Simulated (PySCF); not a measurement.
# Cost of excited-state runs on `InChI=1S/C3H7P/c1-3-4-2/h3-4H,1H2,2H3/p+1`, charge +1

Structure with atom numbers: `[CH2:1]=[CH:2][PH2+:3][CH3:4]`; H(Xn) means a hydrogen on atom n. Ha(C1) is cis to P3; Hb(C1) is trans to P3.

PySCF with density fitting, on 1 thread of an Arm Neoverse V1, shared host. Command: `OMP_NUM_THREADS=1 python excited_run.py task.json out`

Q: How long does each of these runs take, and how much memory?
- magnetisability and related constants, B3LYP/pcSseg-1; isotopologues
- magnetisability and related constants, B97-D/6-311G**; grid level 4; fitting basis def2-universal-jkfit
- magnetisability and related constants, HCTH407/6-31G; fitting basis def2-qzvpp-jkfit

A: 
```tsv
run	level	basis functions	wall time	peak memory (GiB)
magnetisability and related constants	B3LYP/pcSseg-1	115	8.6 s	0.55
magnetisability and related constants	B97-D/6-311G**	128	24 s	0.56
magnetisability and related constants	HCTH407/6-31G	56	5.6 s	0.48
```
Times from a shared host are rough.
